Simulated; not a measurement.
Worked example: the enthalpy of C4H8O → C2H2O + C2H6

Species: C4H8O (tetrahydrofuran) `C1CCOC1`, singlet; C2H2O (ethenone) `C=C=O`, singlet; C2H6 `CC`, singlet. 

Shapes, held fixed at every level: PBE0-D4/def2-TZVP. Flexible molecules stand in one conformer, not always the lowest. Programs: an electronic-structure code. The zero-point and thermal terms to 298 K, harmonic and unscaled (PBE0-D4/def2-TZVP), stand in the table.

At SPW92/def2-TZVPP; 1 Eh = 2625.50 kJ/mol:

| species | energy (Eh) | H(298 K) − E (kJ/mol) | tabulated ΔfH (kJ/mol) |
| --- | --- | --- | --- |
| C4H8O | -230.521906 | 322.7 | -184.1 |
| C2H2O | -151.411037 | 95.0 | -48.6 |
| C2H6 | -79.066744 | 207.7 | -83.8 |

Problem. Work out the reaction enthalpy at 298 K from the calculation and from the table of heats.

Solution. 
1. Electronic: (-151.411037) + (-79.066744) − [(-230.521906)] = 0.044125 Eh = +115.9 kJ/mol.
2. Zero-point and thermal: (95.0) + (207.7) − [(322.7)] = -20.0 kJ/mol.
3. Computed ΔH = +95.9 kJ/mol.
4. From the heats of formation (Active Thermochemical Tables, CRC Handbook of Chemistry and Physics): (-48.6) + (-83.8) − [(-184.1)] = +51.7 kJ/mol.
5. Computed less tabulated: +44.2 kJ/mol. Tabulated heats carry uncertainties of their own.

Run times: 6 timed runs behind this (inputs of 5 to 13 atoms) took 0.35 s to 2.8 min of wall time each (median 10 s), on 2 to 4 threads of Arm Neoverse V1 (where recorded). Launch command of the longest: `dft run in.yaml --threads 4 --pin off --events-out ev --progress --plain --max-ram 10444MiB`. Some hosts were shared, and the program was a development build.
